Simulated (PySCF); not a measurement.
Numbering as in the mapped SMILES `[CH3:1][CH2:2][PH:3][CH2:4][CH3:5]`. Hydrogens are named by the atom that carries them.

GIAO PBE0/pcSseg-1 shifts (PySCF 2.14.0 with density-fitted response routines, gas phase, non-relativistic, equivalent atoms averaged), each against references optimised in the same way as the molecule (TMS, H3PO4).

On the GFN2-xTB geometry: C2/C4 23.2, C1/C5 14.5, P3 -81.9, H(P3) 2.87, H(C2)/H(C4) 1.66, H(C1)/H(C5) 1.23 ppm.

Q: What changes on the PBE0-D3(BJ)/def2-SVP geometry?

A: 
| atoms | δ (ppm) | change |
| --- | --- | --- |
| C2/C4 | 20.8 | -2.4 |
| C1/C5 | 13.5 | -1.0 |
| P3 | -75.5 | +6.4 |
| H(P3) | 2.97 | +0.10 |
| H(C2)/H(C4) | 1.44 | -0.22 |
| H(C1)/H(C5) | 1.14 | -0.09 |

Bonds between heavy atoms that differ most (equivalent bonds averaged): C2–P3 1.865 → 1.863 Å. Mean change of bonds to hydrogen: C–H +0.011 Å, P–H +0.028 Å.

Of two timed runs behind this (PBE0/pcSseg-1 NMR shielding; inputs of 16 atoms), the shorter took 13 s of wall time and the longer 16 s, on one thread of Arm Neoverse V1 (where recorded). Some hosts were shared with other jobs, which can slow a run.
